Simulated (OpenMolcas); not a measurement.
# doublet [SO2]+, step by step

Aim: the energy (ROHF/STO-3G), then the energy (FCI/STO-3G) of doublet [SO2]+. 

The calculation is run with OpenMolcas 26.06.

3 further runs of the same task are left out: 1 for a known fault of the program, 2 set aside as unsound or not needed.

## 1. Starting point

[SO2]+: 3 atoms, total charge +1, spin state doublet. As SMILES of the parent species, `O=S=O`. The shape is that of a PBE0-D4/def2-TZVP optimisation. That shape belongs to the parent species and isn't relaxed for this state.

Bond lengths: O1–S2 1.431 Å, S2–O3 1.431 Å. Angles: O1–S2–O3 118.9°.

## 2. A single-point energy at ROHF/STO-3G (run 1)

coord.xyz

```xyz
3

O     -0.974420     0.645900    -0.459510
S      0.269520     0.357380     0.186790
O      0.704900    -1.003280     0.272720
```

step1.inp

```
* O2S Hartree-Fock

&gateway
 baslib=$CurrDir
 coord=coord.xyz
 basis=STO-3G
 group=NoSym

&seward

&scf
 uhf
 charge=1
 spin=2
 prorbitals=1 1

&rasscf
 fileorb=$Project.UnaOrb
 spin=2
 nactel=1 0 0
 inactive=15
 ras2=1
 outorbitals=Canonical
 orblisting=Nothing
```

The basis set STO-3G is read from a file made from the Basis Set Exchange's data (not shown).

Launch:

```console
$ export MOLCAS_MEM=1860
$ pymolcas step1.inp > step1.log
```

Standard output:

```text
--- Start Module: gateway ---
[...]
--- Stop Module: gateway /rc=_RC_ALL_IS_WELL_ ---
[...]
      Basis functions           19
[...]
--- Start Module: scf ---
[...]
       Convergence after  17 Iterations
[...]
::    Total SCF energy                               -540.3292330067
[...]
      Total spin, S                                     0.5284181378
[...]
--- Stop Module: scf /rc=_RC_ALL_IS_WELL_ ---
--- Start Module: rasscf ---
[...]
      Number of active orbitals                  1
[...]
      Spin quantum number                      0.5
[...]
      Active orbitals                            1
[...]
      Number of CSFs                             1
[...]
      Number of root(s) required                 1
[...]
      Convergence after 29 iterations
[...]
      printout of CI-coefficients larger than  0.05 for root  1
      energy=    -540.366033
      conf/sym  1     Coeff  Weight
             1  u   1.00000 1.00000
      Natural orbitals and occupation numbers for root  1
      sym 1:   1.000000
      ************************************************************************************************************************
      *                                                    Final results                                                     *
[...]
::    RASSCF root number  1 Total energy:   -540.36603328
[...]
      Total electronic charge=   31.000000
      Total            charge=    1.000000
[...]
      Dipole Moment (debye):
      Origin of the operator (angstrom)=    0.0673    0.0893    0.0467
                   X=  7.1493E-01               Y=  4.6413E-01               Z=  4.4160E-01           Total=  9.5997E-01
      Center of Charge (angstrom)
[...]
--- Stop Module: rasscf /rc=_RC_ALL_IS_WELL_ ---
[...]
```

Wall time 2.9 s (1 thread of Arm Neoverse V1, shared host); peak memory 0.37 GiB.

## 3. A single-point energy at FCI/STO-3G (run 2)

coord.xyz is that of step 2.

step2.inp

```
&GATEWAY
 BASLIB = $CurrDir
 COORD = coord.xyz
 BASIS = STO-3G
 GROUP = NoSym

&SEWARD

&RASSCF
 FILEORB = $CurrDir/step1.RasOrb
 SPIN = 2
 NACTEL = 17 0 0
 INACTIVE = 7
 RAS2 = 12
 CIROOT = 3 3 1
 ORBLISTING = Nothing
 CIONLY
```

The basis set STO-3G is read from a file made from the Basis Set Exchange's data (not shown).

Launch:

```console
$ export MOLCAS_MEM=1860
$ pymolcas step2.inp > step2.log
```

Standard output:

```text
--- Start Module: gateway ---
[...]
--- Stop Module: gateway /rc=_RC_ALL_IS_WELL_ ---
--- Start Module: seward ---
[...]
      Basis functions           19
--- Stop Module: seward /rc=_RC_ALL_IS_WELL_ ---
--- Start Module: rasscf ---
[...]
      Number of active orbitals                 12
[...]
      Spin quantum number                      0.5
[...]
      Active orbitals                           12
[...]
      Number of CSFs                         56628
[...]
      Number of root(s) required                 3
[...]
      printout of CI-coefficients larger than  0.05 for root  1
      energy=    -540.576511
      conf/sym  111111111111     Coeff  Weight
             1  22222222u000  -0.65572 0.42997
             3  222222u22000   0.47927 0.22970
             8  222222ud2u00  -0.19517 0.03809
            10  2222222uud00  -0.12210 0.01491
            12  222222uu2d00  -0.26632 0.07093
            15  22222220u200  -0.14948 0.02235
[...]
      Natural orbitals and occupation numbers for root  1
      sym 1:   1.997122   1.997285   1.987375   1.957390   1.954248   1.977374   1.891322   1.821382   1.085005   0.224986
               0.065191   0.041321
      Natural orbitals and occupation numbers for root  2
      sym 1:   1.997690   1.997071   1.992600   1.953940   1.971578   1.964447   1.121138   1.813422   1.843964   0.239600
               0.056428   0.048121
      Natural orbitals and occupation numbers for root  3
      sym 1:   1.997618   1.996044   1.994892   1.878231   1.984834   1.988393   1.959365   0.999349   1.962991   0.141039
               0.054934   0.042312
[...]
::    RASSCF root number  1 Total energy:   -540.57651140
::    RASSCF root number  2 Total energy:   -540.53979472
::    RASSCF root number  3 Total energy:   -540.53531209
[...]
      Total electronic charge=   31.000000
      Total            charge=    1.000000
[...]
      Dipole Moment (debye):
      Origin of the operator (angstrom)=    0.0673    0.0893    0.0467
                   X=  3.9264E-01               Y=  5.2065E-01               Z=  2.7212E-01           Total=  7.0660E-01
      Center of Charge (angstrom)
[...]
--- Stop Module: rasscf /rc=_RC_ALL_IS_WELL_ ---
[...]
```

Wall time 32 s (1 thread of Arm Neoverse V1, shared host); peak memory 0.37 GiB.

The roots found:

| excited state | energy (eV) |
| --- | --- |
| 1 | 0.999 |
| 2 | 1.121 |

## 4. Summary of results

| quantity | value |
| --- | --- |
| run 1, ROHF/STO-3G: total energy | -540.36603 Eh |
| run 2, FCI/STO-3G: total energy | -540.57651 Eh |
| run 2, FCI/STO-3G: lowest excitation energy within this active space | 1.00 eV |

**Reading.** Excitation energies in a minimal basis are rough.
